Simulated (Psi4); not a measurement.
**AlH2OF (SMILES [OH][AlH][F]): levels of theory compared**

Wanted: a comparison of 3 runs (PBE/def2-TZVP, TPSS/def2-TZVP, revPBE/def2-TZVP) of AlH2OF. 

Program for the calculation: Psi4 1.11.

**1. The molecule**

AlH2OF has 5 atoms, charge 0, and is taken as a singlet. SMILES: `[OH][AlH][F]`. The Al2–H5 distance was set to 1.939 Å, away from the relaxed value.

Bond lengths: O1–Al2 1.635 Å, Al2–F3 1.650 Å, O1–H4 0.946 Å. Angles: O1–Al2–F3 123.4°, Al2–O1–H4 177.6°.

**2. The energy at PBE/def2-TZVP (run 1)**

Input file input.dat:

```
memory 1.6 GB

molecule geom {
  0 1
  O     -1.372164     0.058614    -0.249671
  Al     0.122526    -0.406306     0.221699
  F      0.428336    -1.834096     0.989659
  H     -2.221584     0.361474    -0.536731
  H      1.641100     0.751530    -0.114560
  units angstrom
  symmetry c1
}

set {
  puream true
  e_convergence 1e-09
  d_convergence 1e-08
  scf_type pk
  dft_radial_points 99
  dft_spherical_points 590
}

e_tot, wfn = energy('pbe/def2-TZVP', return_wfn=True)
oeprop(wfn, 'WIBERG_LOWDIN_INDICES', 'DIPOLE', 'MULLIKEN_CHARGES')
print_variables()
```

Started as:

```bash
psi4 -i input.dat -o output.dat -n 1
```

output.dat:

```text
[...]
  Running in c1 symmetry.
[...]
  Nuclear repulsion =   99.381123503828178
[...]
  Multiplicity = 1
[...]
  Nalpha       = 16
  Nbeta        = 16
[...]
    Number of basis functions: 111
[...]
   @RKS iter   1:  -418.19816942905669   -2.88996e-01   9.54675e-03 DIIS/ADIIS
[...]
   @RKS iter  12:  -418.57186478084913   -5.51381e-12   3.67982e-09 DIIS
[...]
  @RKS Final Energy:  -418.57186478084913
   => Energetics <=
    Nuclear Repulsion Energy =             99.3811235038281779
    One-Electron Energy =                -779.8189963454726694
    Two-Electron Energy =                 300.0540112678627906
    DFT Exchange-Correlation Energy =     -38.1880032070673678
    Empirical Dispersion Energy =           0.0000000000000000
    VV10 Nonlocal Energy =                  0.0000000000000000
    Total Energy =                       -418.5718647808491255
[...]
 Multipole Moments:
 ------------------------------------------------------------------------------------
     Multipole            Electronic (a.u.)      Nuclear  (a.u.)        Total (a.u.)
 ------------------------------------------------------------------------------------
 L = 1.  Multiply by 2.5417464519 to convert [e a0] to [Debye]
 Dipole X            :          0.3082385           -1.0669304           -0.7586919
 Dipole Y            :         -2.7419855            3.1568400            0.4148544
 Dipole Z            :          1.4211826           -1.7537945           -0.3326119
 Magnitude           :                                                    0.9264708
[...]
```

It took 11 s on 1 thread of Intel Xeon 6975P-C (Granite Rapids), shared host; peak memory 0.63 GiB.

**3. Energy and gradient at TPSS/def2-TZVP (run 2)**

Input file job.json:

```json
{
  "schema_name": "qcschema_input",
  "schema_version": 1,
  "molecule": {
    "schema_name": "qcschema_molecule",
    "schema_version": 2,
    "symbols": ["O", "Al", "F", "H", "H"],
    "geometry": [-2.59301416, 0.11076441, -0.47180981, 0.23154058, -0.76780706, 0.41895039, 0.80943773, -3.46593913, 1.87018447, -4.19818532, 0.68308686, -1.01427459, 3.10122954, 1.42018587, -0.21648702],
    "molecular_charge": 0,
    "molecular_multiplicity": 1,
    "fix_symmetry": "c1",
    "fix_com": true,
    "fix_orientation": true
  },
  "driver": "gradient",
  "model": {
    "method": "tpss",
    "basis": "def2-TZVP"
  },
  "keywords": {
    "puream": true,
    "e_convergence": 1e-09,
    "d_convergence": 1e-08,
    "scf_type": "pk",
    "dft_radial_points": 99,
    "dft_spherical_points": 590,
    "scf_properties": ["LOWDIN_CHARGES", "MAYER_INDICES", "MULLIKEN_CHARGES"]
  }
}
```

Started as:

```bash
psi4 --qcschema job.json -n 1 --memory 1600MB
```

stdout:

```text
[...]
  Running in c1 symmetry.
[...]
  Nuclear repulsion =   99.381123473189277
[...]
  Multiplicity = 1
[...]
  Nalpha       = 16
  Nbeta        = 16
[...]
    Number of basis functions: 111
[...]
   @RKS iter   1:  -418.55961565501855   -3.37219e-01   9.41093e-03 DIIS/ADIIS
[...]
   @RKS iter  12:  -418.91697302702056   -1.76215e-12   2.87114e-09 DIIS
[...]
    Orbital Energies [Eh]
    ---------------------
    Doubly Occupied:
       1A    -55.651692     2A    -24.378233     3A    -18.886837
       4A     -4.014611     5A     -2.588767     6A     -2.581307
       7A     -2.580463     8A     -1.072256     9A     -0.929467
      10A     -0.513023    11A     -0.402651    12A     -0.358531
      13A     -0.356652    14A     -0.306094    15A     -0.303990
      16A     -0.270077
[...]
  @RKS Final Energy:  -418.91697302702056
   => Energetics <=
    Nuclear Repulsion Energy =             99.3811234731892768
    One-Electron Energy =                -779.8919099841748448
    Two-Electron Energy =                 300.1574690410503763
    DFT Exchange-Correlation Energy =     -38.5636555570853616
    Empirical Dispersion Energy =           0.0000000000000000
    VV10 Nonlocal Energy =                  0.0000000000000000
    Total Energy =                       -418.9169730270205605
[...]
  -Total Gradient:
     Atom            X                  Y                   Z
    ------   -----------------  -----------------  -----------------
       1        0.003184074191     0.000701566932     0.000189960107
       2       -0.049453049652    -0.033203130870     0.008572847591
       3        0.000457778403     0.002936544861    -0.001357157877
       4        0.005854208426    -0.001749171648     0.001821666660
       5        0.039922923271     0.031365204443    -0.009260651921
[...]
```

The result, in JSON:

```text
{
 "driver": "gradient",
 "model": {
  "method": "tpss",
  "basis": "def2-TZVP"
 },
 "success": true,
 "return_result": [0.0031840741912349813, 0.0007015669320284967, 0.0001899601073170401, -0.049453049652319545, -0.033203130870086014, 0.00857284759141687, 0.0004577784033760121, 0.002936544861196433, -0.0013571578773807907, 0.005854208425964957, -0.0017491716484918235, 0.0018216666600303494, 0.03992292327050828, 0.031365204442774144, -0.00926065192148479],
 "properties": {
  "calcinfo_nbasis": 111,
  "calcinfo_nmo": 111,
  "calcinfo_nalpha": 16,
  "calcinfo_nbeta": 16,
  "calcinfo_natom": 5,
  "nuclear_repulsion_energy": 99.38112347318928,
  "return_energy": -418.91697302702056,
  "return_gradient": [0.0031840741912349813, 0.0007015669320284967, 0.0001899601073170401, -0.049453049652319545, -0.033203130870086014, 0.00857284759141687, 0.0004577784033760121, 0.002936544861196433, -0.0013571578773807907, 0.005854208425964957, -0.0017491716484918235, 0.0018216666600303494, 0.03992292327050828, 0.031365204442774144, -0.00926065192148479],
  "scf_one_electron_energy": -779.8919099841748,
  "scf_two_electron_energy": 300.1574690410504,
  "scf_xc_energy": -38.56365555708536,
  "scf_dipole_moment": [-0.7913785873102004, 0.3912261595126907, -0.3261687516007754],
  "scf_total_energy": -418.91697302702056,
  "scf_total_gradient": [0.0031840741912349813, 0.0007015669320284967, 0.0001899601073170401, -0.049453049652319545, -0.033203130870086014, 0.00857284759141687, 0.0004577784033760121, 0.002936544861196433, -0.0013571578773807907, 0.005854208425964957, -0.0017491716484918235, 0.0018216666600303494, 0.03992292327050828, 0.031365204442774144, -0.00926065192148479],
  "scf_iterations": 12
 }
}
```

Wall time 27 s (1 thread of Intel Xeon 6975P-C (Granite Rapids), shared host); peak memory 0.63 GiB.

**4. Energy and forces at revPBE/def2-TZVP (run 3)**

Input file alfh2o.in:

```
memory 1600 mb

molecule molecule1 {
  0 1
  O
  Al 1 1.634759
  F 2 1.649808 1 123.35483
  H 1 0.946384 3 153.94979 2 -179.96454
  H 2 1.939 1 119.75182 3 -179.8112
  symmetry c1
}

set {
  basis                def2-TZVP
  puream               true
  e_convergence        1e-09
  d_convergence        1e-08
  scf_type             pk
  dft_radial_points    99
  dft_spherical_points 590
}

result, w = gradient("revpbe", return_wfn=True)
oeprop(w, "DIPOLE", "LOWDIN_CHARGES", "WIBERG_LOWDIN_INDICES", title="REVPBE")
```

Started as:

```bash
psi4 alfh2o.in alfh2o.out -n 1
```

alfh2o.out:

```text
[...]
  Running in c1 symmetry.
[...]
  Nuclear repulsion =   99.381134713059950
[...]
  Multiplicity = 1
[...]
  Nalpha       = 16
  Nbeta        = 16
[...]
    Number of basis functions: 111
[...]
   @RKS iter   1:  -418.40398344398437   -3.01593e-01   9.46149e-03 ADIIS/DIIS
[...]
   @RKS iter  12:  -418.77086827362848   -3.24007e-12   3.53318e-09 DIIS
[...]
    Orbital Energies [Eh]
    ---------------------
    Doubly Occupied:
       1A    -55.421279     2A    -24.233689     3A    -18.762027
       4A     -3.966567     5A     -2.568940     6A     -2.561134
       7A     -2.560716     8A     -1.045810     9A     -0.907166
      10A     -0.504458    11A     -0.393958    12A     -0.350582
      13A     -0.348296    14A     -0.299542    15A     -0.296780
      16A     -0.262362
[...]
  @RKS Final Energy:  -418.77086827362848
   => Energetics <=
    Nuclear Repulsion Energy =             99.3811347130599501
    One-Electron Energy =                -779.8155713790658865
    Two-Electron Energy =                 300.0655607629308292
    DFT Exchange-Correlation Energy =     -38.4019923705533657
    Empirical Dispersion Energy =           0.0000000000000000
    VV10 Nonlocal Energy =                  0.0000000000000000
    Total Energy =                       -418.7708682736284800
[...]
  -Total Gradient:
     Atom            X                  Y                   Z
    ------   -----------------  -----------------  -----------------
       1       -0.000033377408     0.001710767131     0.007632989764
       2        0.000263596548    -0.052054366102    -0.034708270361
       3       -0.000042782033     0.008402857639    -0.004540133840
       4       -0.000009642003    -0.000121920370     0.008365922863
       5       -0.000175539291     0.042111816183     0.023186256517
[...]
```

It took 15 s on 1 thread of Intel Xeon 6975P-C (Granite Rapids), shared host; peak memory 0.63 GiB.

**5. All runs side by side**

| run | level | task | energy (Eh) | dipole moment (D) | HOMO energy (eV) | LUMO energy (eV) | wall time |
| --- | --- | --- | --- | --- | --- | --- | --- |
| 1 | PBE/def2-TZVP | energy | -418.571865 | 2.35 | -7.19 | -1.72 | 11 s |
| 2 | TPSS/def2-TZVP | gradient | -418.916973 | 2.39 | -7.35 | -1.48 | 27 s |
| 3 | revPBE/def2-TZVP | gradient | -418.770868 | 2.35 | -7.14 | -1.61 | 15 s |

**6. What came out**

| quantity | value |
| --- | --- |
| run 3: total energy | -418.77087 Eh |
| run 3: dipole moment | 2.35 D |
| run 3: HOMO energy | -7.14 eV |
| run 3: LUMO energy | -1.61 eV |
| run 3: HOMO–LUMO gap | 5.53 eV |
| run 3: largest force on an atom | 3.217 eV/Å |

In words: The dipole moment (its size) runs from 2.35 D (revPBE/def2-TZVP) to 2.39 D (TPSS/def2-TZVP). The HOMO–LUMO gap runs from 5.47 eV (PBE/def2-TZVP) to 5.87 eV (TPSS/def2-TZVP). Totals of different functionals can't be ranked against each other. All runs together took 53 s, the longest 27 s.
